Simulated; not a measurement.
Compare A (`N=C(O)S`) with its isomer B (`NC(O)=S`).

Program: an electronic-structure code. Geometries: PBE0-D4/def2-TZVP. ΔE: electronic, gas phase. CBS: MP2 limit from def2 TZ/QZ plus the TZ coupled-cluster correction, frozen cores. DFT in def2-TZVPP. B3LYP here is the variant with VWN-RPA as its local correlation; programs differ in this. Each species was taken in one conformer, which may not be the lowest.

A:

Z-matrix (Å, degrees):
```
C
O 1 1.340
S 1 1.770 2 107.7
N 1 1.259 2 121.1 3 -180.0
H 2 0.968 1 105.9 3 180.0
H 3 1.340 1 95.0 2 180.0
H 4 1.012 1 113.9 2 180.0
```

B:

```xyz
7

N     0.943   -0.394    0.213
C    -0.178    0.194   -0.211
O    -1.208   -0.097    0.590
S    -0.313    1.158   -1.540
H     1.789   -0.254   -0.305
H     0.939   -0.970    1.037
H    -1.972    0.362    0.217
```

Problem. Which is lower in electronic energy at CCSD(T)/CBS, and by how much? (Best estimate.)

Solution. The calculation gave: B, by 58.4 kJ/mol.

Problem. Give E(B) − E(A) in kJ/mol with MP2/def2-TZVPP, ωB97M-V, B3LYP, CCSD(T)/def2-TZVPP, CCSD(T)/def2-SVP, BLYP-D4, CCSD/def2-TZVPP. (Best estimate.)

Solution. The program gave: MP2/def2-TZVPP -60.8, ωB97M-V -62.7, B3LYP -62.3, CCSD(T)/def2-TZVPP -55.1, CCSD(T)/def2-SVP -55.8, BLYP-D4 -57.2, CCSD/def2-TZVPP -55.7. None reverses the order clearly.

Problem. Does the order hold for the free energy at 298.15 K (harmonic terms from PBE0-D4)? (An estimate is asked.)

Solution. The calculation gave: Yes: G(B) − G(A) = -48.9 kJ/mol, for one conformer each.

Largest T1 diagnostic: 0.016.

From BLYP to BHLYP (50 % exact exchange), in def2-TZVPP and without D4, E(B) − E(A) moves by −8.3 kJ/mol. In def2-TZVPP, CCSD(T) changes the Hartree–Fock value by +10.4 kJ/mol (the triples alone add +0.6 kJ/mol) and MP2 changes it by +4.7 kJ/mol.

Wall times of runs on species here (7 atoms): BLYP-D4/def2-TZVPP single point (2 runs), 2 to 2.1 s each; CCSD(T)/def2-SVP single point (2 runs), 2 to 2.4 s each; B97M-V/def2-TZVPP single point (2 runs), 6.5 to 7.5 s each; wB97M-V/def2-TZVPP single point (2 runs), 8.5 to 9 s each; CCSD(T)/def2-TZVPP single point (2 runs), 43 to 47 s each; PBE0-D4/def2-TZVP vibrational analysis (2 runs), 78 to 88 s each. They ran on 2 threads of AMD EPYC 7R43 or Arm Neoverse V1. The hosts were shared, so the times are rough. The program was a development build.
